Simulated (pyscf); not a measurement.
## Four-centre exchange: water (H₂O) + HO–B(F)–F -> HO–B(F)–F + water (H₂O)

Gas phase, singlet surface, charge 0. Bonds broken: O1–H7, B2–O6. Bonds formed: O1–B2, O6–H7. PySCF, gas phase, ωB97X-D3(BJ)/def2-SVP geometries. Correlated levels are frozen-core, on RHF or UHF. ΔMP2 is the change of the MP2 total energy from the triple- to the quadruple-zeta basis.

Transition state (Å):

```xyz
8

O     -1.2404    -0.0782    -0.2411
B      0.1270     0.4861     0.2233
F      0.0130     1.7092     0.7977
F      1.0712     0.3451    -0.7395
H     -1.1859    -0.4642    -1.1257
O      0.2023    -0.6353     1.2921
H     -0.8493    -0.7872     0.6800
H      0.1254    -0.2819     2.1886
```

One imaginary mode, 1305i cm⁻¹; descent along it reached the two sides named, in the forms told below.

```tsv
bond	change	reactant side (Å)	saddle	product side
O1–H7	breaks	0.968	1.226	2.442
B2–O6	breaks	1.377	1.551	1.977
O1–B2	forms	1.970	1.550	1.377
O6–H7	forms	2.457	1.226	0.968
```

Electronic energies relative to the separated reactants (kJ/mol):

```tsv
level	barrier	reaction energy	reverse barrier
ωB97X-D3(BJ)/def2-TZVP	53.3	0.0	53.3
PBE/def2-TZVP	39.8	0.0	39.8
r²SCAN/def2-TZVP	40.2	0.0	40.2
B3LYP-D3(BJ)/def2-TZVP	58.8	0.0	58.8
PBE0-D3(BJ)/def2-TZVP	42.6	0.0	42.6
M06-2X/def2-TZVP	44.2	0.0	44.2
ωB97M-D3(BJ)/def2-TZVP	52.6	0.0	52.6
HF/def2-TZVP	118.8	0.0	118.8
MP2/def2-QZVPP	58.3	0.0	58.3
CCSD/def2-TZVPP	67.6	0.0	67.6
CCSD(T)/def2-TZVPP	58.1	0.0	58.1
CCSD(T)/def2-TZVPP + ΔMP2(QZVPP)	62.8	0.0	62.8
```

With CCSD(T)/def2-TZVPP + ΔMP2(QZVPP) energies and thermal terms (ideal gas, 1 atm, RRHO with modes under 100 cm⁻¹ raised to 100, one conformer, R ln 2 for chiral ones without a mode under 150 cm⁻¹), in kJ/mol:

```json
[
 {"T (K)": "298", "ΔH‡": "57.7", "ΔG‡": "106.5", "ΔH": "0.0", "ΔG": "0.0"},
 {"T (K)": "600", "ΔH‡": "57.7", "ΔG‡": "156.1", "ΔH": "0.0", "ΔG": "0.0"},
 {"T (K)": "900", "ΔH‡": "60.2", "ΔG‡": "204.8", "ΔH": "0.0", "ΔG": "0.0"},
 {"T (K)": "1200", "ΔH‡": "63.5", "ΔG‡": "252.5", "ΔH": "0.0", "ΔG": "0.0"}
]
```

On the reactant side the descent ends in a complex, 22.3 kJ/mol under the separated species and 75.6 kJ/mol under the saddle at ωB97X-D3(BJ)/def2-TZVP. On the product side the descent ends in a complex, 22.1 kJ/mol under the separated species and 75.5 kJ/mol under the saddle at ωB97X-D3(BJ)/def2-TZVP. One saddle was located; it need not be the lowest between these sides. The CCSD(T) − MP2 part came from the unnamed code, without density fitting, on the same reference.
